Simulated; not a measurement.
in.yaml

```yaml
crystal:
  periodic: [false, false, false]
  atoms:
    - {symbol: Al, position_ang: [0.000000, 0.000000, -0.598751]}
    - {symbol: O, position_ang: [0.000000, 0.000000, -2.192499]}
    - {symbol: H, position_ang: [0.000000, 0.000000, 2.791249]}
basis:
  gaussian: {orbitals: 6-31G}
correlation: {active_space: {ras: {orbitals: [5, 0, 13], electrons: 11, max_holes: 2, max_particles: 2}, fixed_orbitals: true}}
output: {forces: true}
```

```sh
$ dft run in.yaml --threads 1 --pin off --events-out ev --progress --plain --max-ram 2393MiB
```

One thing in this input was set wrong on purpose, beside settings that are merely unusual. What is the gravest fault, and what does the program do?

Electron count of the space is wrong. How the run ends: stopped by an error.
```
248 factors; integrals over basis functions are off by at most 2.7e-4 eV
mean field evaluation 1: about -8617.4203 eV, gradient 5.7e1 eV
mean field evaluation 2: about -8617.4265 eV, gradient 5.7e1 eV
mean field evaluation 4: about -8627.3898 eV, gradient 6.9e0 eV
mean field evaluation 8: about -8627.7710 eV, gradient 3.2e-1 eV
mean field evaluation 16: about -8627.7728 eV, gradient 2.9e-6 eV
mean field evaluation 32: about -8611.1186 eV, gradient 8.9e0 eV
mean field evaluation 64: about -8624.4994 eV, gradient 2.0e0 eV
mean field -8627.77275700 eV, -317.0648007054 hartree, gradient 2.9e-6 eV, S^2 0.000000; 6 other end points of the search recorded, 0 dependent functions left out
reference -8627.77275700 eV, -317.0648007054 hartree; 11, 11 occupied and 13, 13 virtual orbitals, 248 factors
Error: 11 electrons in 18 orbitals form no window around the highest filled level of the reference
```

Run time: the calculation behind this (3 atoms in its input) lasted 0.21 s of wall time on one thread of Arm Neoverse V1. The host was shared, and the program was a development build.
